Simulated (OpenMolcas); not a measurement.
# CHFO (formyl fluoride): a chain of runs

We compute the energy (UHF/STO-3G), then the energy (CASSCF(4,4)/STO-3G), then the energy (CASPT2(4,4)/STO-3G), then a single-point energy (SC-NEVPT2(4,4)/STO-3G), then a single-point energy (MRCI(4,4)/STO-3G) of CHFO (formyl fluoride). 

The calculation is run with OpenMolcas 26.06.

1 further run of the same task is left out (for a known fault of the program).

### 1 The molecule

The species is CHFO (4 atoms), meant as a singlet with charge 0. SMILES: `O=CF`. The C2–H4 distance was set to 2.742 Å, away from the relaxed value. At this shape a bond of the SMILES string is far longer than usual.

Bond lengths: O1–C2 1.174 Å, C2–F3 1.336 Å. Angles: O1–C2–F3 122.9°.

### 2 The energy at UHF/STO-3G (run 1)

The input, input.xyz:

```xyz
4

O     -1.484734    -0.932189     1.861467
C     -0.641794    -1.065849     1.055347
F     -0.010194    -2.225179     0.851907
H      0.350540     0.823120    -0.667550
```

The input, step1.input:

```
* CHFO Hartree-Fock
>>> EXPORT MOLCAS_PRINT=2
&GATEWAY
BasLib
$CurrDir
Coord
input.xyz
Basis
STO-3G
Group
NoSym
&SEWARD
&SCF
UHF
Scramble
0.25
PrOrbitals
1 1
```

The basis set STO-3G is read from a file made from the Basis Set Exchange's data (not shown).

The run is started by

```console
export MOLCAS_MEM=1860
pymolcas step1.input > step1.log
```

The log of the run:

```text
--- Start Module: gateway ---
[...]
--- Stop Module: gateway /rc=_RC_ALL_IS_WELL_ ---
--- Start Module: seward ---
[...]
      Basis functions           16
--- Stop Module: seward /rc=_RC_ALL_IS_WELL_ ---
--- Start Module: scf ---
[...]
       Convergence after  23 Iterations
[...]
::    Total SCF energy                               -209.6773322571
[...]
      Total spin, S                                     0.6403581815
[...]
      Total electronic charge=   24.000000
      Total            charge=   -0.000000
[...]
      Dipole Moment (debye):
      Origin of the operator (angstrom)=   -0.6519   -1.4405    1.2073
                   X=  5.6353E-01               Y= -8.1879E-03               Z= -5.6961E-01           Total=  8.0130E-01
      Quadrupole Moment (debye*angstrom):
[...]
--- Stop Module: scf /rc=_RC_ALL_IS_WELL_ ---
[...]
```

It took 2.1 s on 1 thread of Arm Neoverse V1, shared host; peak memory 0.37 GiB.

### 3 A single-point energy at CASSCF(4,4)/STO-3G (run 2)

input.xyz is that of step 2.

The input, step2.inp:

```
&GATEWAY
 BASLIB=$CurrDir
 COORD=input.xyz
 BASIS=STO-3G
 GROUP=NoSym

&SEWARD

&RASSCF
 FILEORB=$CurrDir/step1.UnaOrb
 SPIN=1
 NACTEL=4 0 0
 INACTIVE=10
 RAS2=4
 ORBLISTING=Nothing
```

The basis set STO-3G is read from a file made from the Basis Set Exchange's data (not shown).

The run is started by

```console
export MOLCAS_MEM=1860
pymolcas step2.inp > step2.log
```

The log of the run:

```text
--- Start Module: gateway ---
[...]
--- Stop Module: gateway /rc=_RC_ALL_IS_WELL_ ---
--- Start Module: seward ---
[...]
      Basis functions           16
--- Stop Module: seward /rc=_RC_ALL_IS_WELL_ ---
--- Start Module: rasscf ---
[...]
      Number of active orbitals                  4
[...]
      Spin quantum number                      0.0
[...]
      Active orbitals                            4
[...]
      Number of CSFs                            20
[...]
      Number of root(s) required                 1
[...]
      Convergence after 11 iterations
[...]
      printout of CI-coefficients larger than  0.05 for root  1
      energy=    -209.715150
      conf/sym  1111     Coeff  Weight
             1  2200  -0.76669 0.58781
             6  2020   0.60026 0.36031
            10  udud   0.07777 0.00605
            14  0202   0.16562 0.02743
            20  0022  -0.12949 0.01677
      Natural orbitals and occupation numbers for root  1
      sym 1:   1.903916   1.238161   0.761836   0.096087
      ************************************************************************************************************************
      *                                                    Final results                                                     *
[...]
::    RASSCF root number  1 Total energy:   -209.71515021
[...]
      Total electronic charge=   24.000000
      Total            charge=   -0.000000
[...]
      Dipole Moment (debye):
      Origin of the operator (angstrom)=   -0.6519   -1.4405    1.2073
                   X=  3.8391E-01               Y=  1.7046E-01               Z= -4.5463E-01           Total=  6.1897E-01
      Quadrupole Moment (debye*angstrom):
[...]
--- Stop Module: rasscf /rc=_RC_ALL_IS_WELL_ ---
[...]
```

It took 1.9 s on 1 thread of Arm Neoverse V1, shared host; peak memory 0.37 GiB.

### 4 The energy at CASPT2(4,4)/STO-3G (run 3)

input.xyz is that of step 3.

The input, step3.input:

```
>>> EXPORT MOLCAS_PRINT=2
&gateway
baslib=$CurrDir
coord=input.xyz
basis=STO-3G
group=NoSym
&seward
&rasscf
fileorb=$CurrDir/step2.RasOrb
spin=1
nactel=4 0 0
inactive=10
ras2=4
orblisting=Nothing
&caspt2
imaginary=0.1
frozen=3
```

The basis set STO-3G is read from a file made from the Basis Set Exchange's data (not shown).

The run is started by

```console
export MOLCAS_MEM=1860
pymolcas step3.input > step3.log
```

The log of the run:

```text
--- Start Module: gateway ---
[...]
--- Stop Module: gateway /rc=_RC_ALL_IS_WELL_ ---
[...]
      Basis functions           16
[...]
--- Start Module: rasscf ---
[...]
      Number of active orbitals                  4
[...]
      Spin quantum number                      0.0
[...]
      Active orbitals                            4
[...]
      Number of CSFs                            20
[...]
      Number of root(s) required                 1
[...]
      Convergence after  4 iterations
[...]
      printout of CI-coefficients larger than  0.05 for root  1
      energy=    -209.715150
      conf/sym  1111     Coeff  Weight
             1  2200  -0.76668 0.58780
             6  2020   0.60025 0.36030
            10  udud   0.07779 0.00605
            14  0202   0.16563 0.02743
            20  0022  -0.12949 0.01677
      Natural orbitals and occupation numbers for root  1
      sym 1:   1.903906   1.238157   0.761839   0.096097
      ************************************************************************************************************************
      *                                                    Final results                                                     *
[...]
::    RASSCF root number  1 Total energy:   -209.71515024
[...]
      Total electronic charge=   24.000000
      Total            charge=   -0.000000
[...]
      Dipole Moment (debye):
      Origin of the operator (angstrom)=   -0.6519   -1.4405    1.2073
                   X=  3.8412E-01               Y=  1.7043E-01               Z= -4.5483E-01           Total=  6.1925E-01
      Quadrupole Moment (debye*angstrom):
[...]
--- Stop Module: rasscf /rc=_RC_ALL_IS_WELL_ ---
--- Start Module: caspt2 ---
[...]
 ###    WARNING: User changed nr of frozen orbitals.                         ###
 ###############################################################################
[...]
      E2 (Variational):          -0.0949181994
      Total energy:            -209.8100684393
[...]
      Reference weight:           0.95728
[...]
::    CASPT2 Root  1     Total energy:   -209.81006844
[...]
--- Stop Module: caspt2 /rc=_RC_ALL_IS_WELL_ ---
[...]
```

Wall time 1.9 s (1 thread of Arm Neoverse V1, shared host); peak memory 0.37 GiB.

### 5 A single-point energy at SC-NEVPT2(4,4)/STO-3G (run 4)

input.xyz is that of step 4.

The input, step4.inp:

```
>>> EXPORT MOLCAS_PRINT=2

&GATEWAY
  BASLIB
  $CurrDir
  COORD
  input.xyz
  BASIS
  STO-3G
  GROUP
  NoSym

&SEWARD

&RASSCF
  FILEORB
  $CurrDir/step2.RasOrb
  SPIN
  1
  NACTEL
  4 0 0
  INACTIVE
  10
  RAS2
  4
  ORBLISTING
  Nothing

&CASPT2
  SC-NEVPT2
  FROZEN
  3
```

The basis set STO-3G is read from a file made from the Basis Set Exchange's data (not shown).

The run is started by

```console
export MOLCAS_MEM=1860
pymolcas step4.inp > step4.log
```

The log of the run:

```text
--- Start Module: gateway ---
[...]
--- Stop Module: gateway /rc=_RC_ALL_IS_WELL_ ---
[...]
      Basis functions           16
[...]
--- Start Module: rasscf ---
[...]
      Number of active orbitals                  4
[...]
      Spin quantum number                      0.0
[...]
      Active orbitals                            4
[...]
      Number of CSFs                            20
[...]
      Number of root(s) required                 1
[...]
      Convergence after  4 iterations
[...]
      printout of CI-coefficients larger than  0.05 for root  1
      energy=    -209.715150
      conf/sym  1111     Coeff  Weight
             1  2200  -0.76668 0.58780
             6  2020   0.60025 0.36030
            10  udud   0.07779 0.00605
            14  0202   0.16563 0.02743
            20  0022  -0.12949 0.01677
      Natural orbitals and occupation numbers for root  1
      sym 1:   1.903906   1.238157   0.761839   0.096097
      ************************************************************************************************************************
      *                                                    Final results                                                     *
[...]
::    RASSCF root number  1 Total energy:   -209.71515024
[...]
      Total electronic charge=   24.000000
      Total            charge=   -0.000000
[...]
      Dipole Moment (debye):
      Origin of the operator (angstrom)=   -0.6519   -1.4405    1.2073
                   X=  3.8412E-01               Y=  1.7043E-01               Z= -4.5483E-01           Total=  6.1925E-01
      Quadrupole Moment (debye*angstrom):
[...]
--- Stop Module: rasscf /rc=_RC_ALL_IS_WELL_ ---
--- Start Module: caspt2 ---
[...]
 ###    WARNING: User changed nr of frozen orbitals.                         ###
 ###############################################################################
[...]
      E2 (Variational):          -0.0933166271
[...]
      E2 (Variational):          -0.0927737326
      Total energy:            -209.8079239725
[...]
      Reference weight:           0.95947
[...]
::    SC-NEVPT2 Root  1     Total energy:   -209.80792397
[...]
--- Stop Module: caspt2 /rc=_RC_ALL_IS_WELL_ ---
[...]
```

It took 1.9 s on 1 thread of Arm Neoverse V1, shared host; peak memory 0.37 GiB.

### 6 A single-point energy at MRCI(4,4)/STO-3G (run 5)

input.xyz is that of step 5.

The input, step5.input:

```
&GATEWAY
  BASLIB=$CurrDir
  COORD=input.xyz
  BASIS=STO-3G
  GROUP=NoSym

&SEWARD

&RASSCF
  FILEORB=$CurrDir/step2.RasOrb
  SPIN=1
  NACTEL=4 0 0
  INACTIVE=10
  RAS2=4
  ORBLISTING=Nothing

&MOTRA
  LUMORB
  FROZEN=3

&GUGA
  ELECTRONS=18
  SPIN=1
  INACTIVE=7
  ACTIVE=4
  CIALL=1

&MRCI
  SDCI
```

The basis set STO-3G is read from a file made from the Basis Set Exchange's data (not shown).

The run is started by

```console
export MOLCAS_MEM=1860
pymolcas step5.input > step5.log
```

The log of the run:

```text
--- Start Module: gateway ---
[...]
--- Stop Module: gateway /rc=_RC_ALL_IS_WELL_ ---
[...]
      Basis functions           16
[...]
      Number of active orbitals                  4
[...]
      Spin quantum number                      0.0
[...]
      Active orbitals                            4
[...]
      Number of CSFs                            20
[...]
      Number of root(s) required                 1
[...]
      Convergence after  4 iterations
[...]
      printout of CI-coefficients larger than  0.05 for root  1
      energy=    -209.715150
      conf/sym  1111     Coeff  Weight
             1  2200  -0.76668 0.58780
             6  2020   0.60025 0.36030
            10  udud   0.07779 0.00605
            14  0202   0.16563 0.02743
            20  0022  -0.12949 0.01677
      Natural orbitals and occupation numbers for root  1
      sym 1:   1.903906   1.238157   0.761839   0.096097
      ************************************************************************************************************************
      *                                                    Final results                                                     *
[...]
::    RASSCF root number  1 Total energy:   -209.71515024
[...]
      Dipole Moment (debye):
      Origin of the operator (angstrom)=   -0.6519   -1.4405    1.2073
                   X=  3.8412E-01               Y=  1.7043E-01               Z= -4.5483E-01           Total=  6.1925E-01
      Quadrupole Moment (debye*angstrom):
[...]
      *** WARNING: Default frozen orbitals is overwritten by user input.
      *** Default values:   3
[...]
--- Start Module: guga ---
[...]
--- Stop Module: guga /rc=_RC_ALL_IS_WELL_ ---
--- Start Module: mrci ---
[...]
       (But an ACPF correction will be computed)
       USE THE DEFAULT ACPF G-VALUE GFAC=  0.11111111111111110
[...]
                      CI ENERGY:  -209.82893092
[...]
                ACPF CORRECTION:    -0.00898896
[...]
      Total electronic charge=   24.000000
      Total            charge=   -0.000000
[...]
     ACPF CORRECTION:     -0.00898896
[...]
  CI State   1     Total energy:   -209.82893092     QDav:     -0.01021344     QACPF:     -0.00898896
[...]
--- Stop Module: mrci /rc=_RC_ALL_IS_WELL_ ---
[...]
```

Wall time 3.6 s (1 thread of Arm Neoverse V1, shared host); peak memory 0.37 GiB.

### 7 Results

| quantity | value |
| --- | --- |
| run 1, UHF/STO-3G: total energy | -209.67733 Eh |
| run 1, UHF/STO-3G: dipole moment | 0.80 D |
| run 1, UHF/STO-3G: HOMO energy | -9.26 eV |
| run 1, UHF/STO-3G: LUMO energy | 6.02 eV |
| run 1, UHF/STO-3G: HOMO–LUMO gap | 15.29 eV |
| run 1, UHF/STO-3G: ⟨S²⟩ | 1.050 |
| run 2, CASSCF(4,4)/STO-3G: total energy | -209.71515 Eh |
| run 2, CASSCF(4,4)/STO-3G: dipole moment (CASSCF density) | 0.62 D |
| run 3, CASPT2(4,4)/STO-3G: total energy | -209.81007 Eh |
| run 3, CASPT2(4,4)/STO-3G: dipole moment (CASSCF density) | 0.62 D |
| run 4, SC-NEVPT2(4,4)/STO-3G: total energy | -209.80792 Eh |
| run 4, SC-NEVPT2(4,4)/STO-3G: dipole moment (CASSCF density) | 0.62 D |
| run 5, MRCI(4,4)/STO-3G: total energy | -209.82893 Eh |
| run 5, MRCI(4,4)/STO-3G: dipole moment (CASSCF density) | 0.62 D |

⟨S²⟩ (run 1, UHF/STO-3G) is 1.05 where a pure singlet has 0.00: the reference is spin-contaminated. Mulliken charges (run 3, CASPT2(4,4)/STO-3G) of the CASSCF density run from -0.17 on O1 to +0.29 on C2.
